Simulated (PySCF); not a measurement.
Gas-phase reaction: CHF + CHF3 ⇌ 2 CHF2

Computed with PySCF and rigid-rotor harmonic-oscillator thermochemistry at 1 bar. † marks an energy on the PBE0/def2-TZVP geometry and frequencies; other levels use their own. MP2 and CCSD(T) freeze the core. 6-31G* has spherical d functions here. Open shells (unrestricted): CHF2 (multiplicity 2); the rest are closed-shell singlets. B3LYP is the form with VWN-RPA correlation. CHF, CHF2: computed as isolated molecules; such fragments, hydroxides, amides, oligomers or adducts are transient or little studied in the gas. MP2 isn't extrapolated to the basis-set limit; its ΔH°(298 K) is 46.3 kJ in def2-SVP and 52.0 kJ in def2-TZVPP. CCSD(T) isn't extrapolated to the basis-set limit; its ΔH°(298 K) is 60.0 kJ in def2-SVP and 64.1 kJ in def2-TZVPP. The harmonic model lacks anharmonicity and excited electronic states, which grow with temperature; levels with a mode under 35 cm⁻¹ are left out.

| level | ΔE electronic, kJ | ΔH°(298 K), kJ | ΔS°(298 K), J/K | ΔG°(600 K), kJ |
|---|---|---|---|---|
| B3LYP/6-31G* | 39 | 40 | 29 | 23 |
| CCSD(T)/def2-TZVPP† | 63 | 64 | 29 | 47 |
| MP2/def2-SVP† | 45 | 46 | 29 | 29 |
| MP2/def2-TZVPP† | 51 | 52 | 29 | 35 |
| PBE/def2-SVP | 21 | 23 | 29 | 6 |
| LDA/def2-TZVP† | 32 | 33 | 29 | 16 |
| ωB97M-V/def2-TZVP† | 63 | 65 | 29 | 47 |
| ωB97X-V/def2-TZVP† | 48 | 49 | 29 | 32 |
ΔH° is lowest at PBE/def2-SVP and highest at ωB97M-V/def2-TZVP†. No reference value is set beside these.
